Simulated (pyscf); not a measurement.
# Four-centre exchange: H₃C–InH₂ (SMILES [CH3][InH2]) + HCl (SMILES Cl) → H₃C–InH–Cl (SMILES [CH3][InH][Cl]) + H₂ (SMILES [H][H])

Gas phase, singlet surface, charge 0. Bonds broken: In2–H6, Cl8–H9. Bonds formed: In2–Cl8, H6–H9. Optimised with ωB97X-D3(BJ)/def2-SVP in PySCF.

Transition state (Å):

```xyz
9

C     -1.7264    -1.2002     0.3162
In    -0.0627     0.1242     0.1235
H     -1.3963    -2.2479     0.3645
H     -2.3872    -1.0694    -0.5528
H     -2.2934    -0.9648     1.2295
H     -0.6662     1.8784    -0.2429
H      1.5836     0.1665     0.5757
Cl    -0.0696     0.7917    -2.5264
H     -0.4730     1.6207    -1.3636
```

One imaginary mode, 962i cm⁻¹; descent along it reached the two sides named, in the forms told below.

```tsv
bond	change	reactant side (Å)	saddle	product side
In2–H6	breaks	1.744	1.891	2.7
Cl8–H9	breaks	1.287	1.484	3.0
In2–Cl8	forms	2.9	2.7	2.371
H6–H9	forms	2.8	1.166	0.763
```

Electronic energies relative to the separated reactants (eV):

```tsv
level	barrier	reaction energy	reverse barrier
ωB97X-D3(BJ)/def2-TZVP	-0.06	-1.39	1.33
PBE/def2-TZVP	-0.18	-1.25	1.07
r²SCAN/def2-TZVP	-0.20	-1.33	1.13
B3LYP-D3(BJ)/def2-TZVP	-0.05	-1.30	1.25
PBE0-D3(BJ)/def2-TZVP	-0.12	-1.26	1.14
M06-2X/def2-TZVP	-0.08	-1.45	1.37
ωB97M-D3(BJ)/def2-TZVP	0.09	-1.21	1.30
HF/def2-TZVP	0.62	-1.24	1.85
```

With ωB97M-D3(BJ)/def2-TZVP energies and thermal terms (ideal gas, 1 atm, RRHO with modes under 100 cm⁻¹ raised to 100, one conformer, R ln 2 added to the entropy of H₃C–InH₂ alone, which isn't chiral, so that ΔG‡ and ΔG come out too high by RT ln 2), in eV:

```json
[
 {"T (K)": "298", "ΔH‡": "0.07", "ΔG‡": "0.53", "ΔH": "-1.21", "ΔG": "-1.13"},
 {"T (K)": "600", "ΔH‡": "0.06", "ΔG‡": "0.99", "ΔH": "-1.19", "ΔG": "-1.05"},
 {"T (K)": "900", "ΔH‡": "0.08", "ΔG‡": "1.45", "ΔH": "-1.17", "ΔG": "-0.99"},
 {"T (K)": "1200", "ΔH‡": "0.09", "ΔG‡": "1.91", "ΔH": "-1.17", "ΔG": "-0.93"}
]
```

On the reactant side the descent ends in an adduct with a Cl–In contact, 0.31 eV under the separated species and 0.25 eV under the saddle at ωB97X-D3(BJ)/def2-TZVP. At ωB97X-D3(BJ)/def2-TZVP, PBE, r²SCAN, B3LYP-D3(BJ), PBE0-D3(BJ), M06-2X the saddle lies under the separated reactants, which points to a path from their complex (located at ωB97X-D3(BJ) alone). What is counted as formed (Cl–In) is already present as a longer contact in the reactant adduct; forming that adduct is a step of its own. This is the saddle that the search found; another between the same sides may lie lower. Elements past Kr carry the def2 core potentials, without spin-orbit coupling.
